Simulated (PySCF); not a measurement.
Gas-phase reaction: 2 Al(OH)3 → Al2H6 + 3 O2

Computed with PySCF and rigid-rotor harmonic-oscillator thermochemistry at 1 bar. † marks an energy on the PBE0/def2-TZVP geometry and frequencies. Open shells (unrestricted): O2 (multiplicity 3); the rest are closed-shell singlets. B3LYP is the form with VWN-RPA correlation. Al(OH)3, Al2H6: computed as isolated molecules; such fragments, hydroxides, amides, oligomers or adducts are transient or little studied in the gas.

B3LYP/def2-TZVP† gives ΔH°(298 K) = 1924 kJ.

What do ωB97X-V/def2-TZVP†, HF/def2-TZVP†, M06-2X/def2-TZVP† give?

ωB97X-V/def2-TZVP†: 1916 kJ; HF/def2-TZVP†: 1813 kJ; M06-2X/def2-TZVP†: 2072 kJ. For scale, ΔH°(298 K) is 1924 kJ at this level, 1995 kJ at ωB97M-V/def2-TZVP†, and runs from 1668 to 2145 kJ over the 19 levels computed.
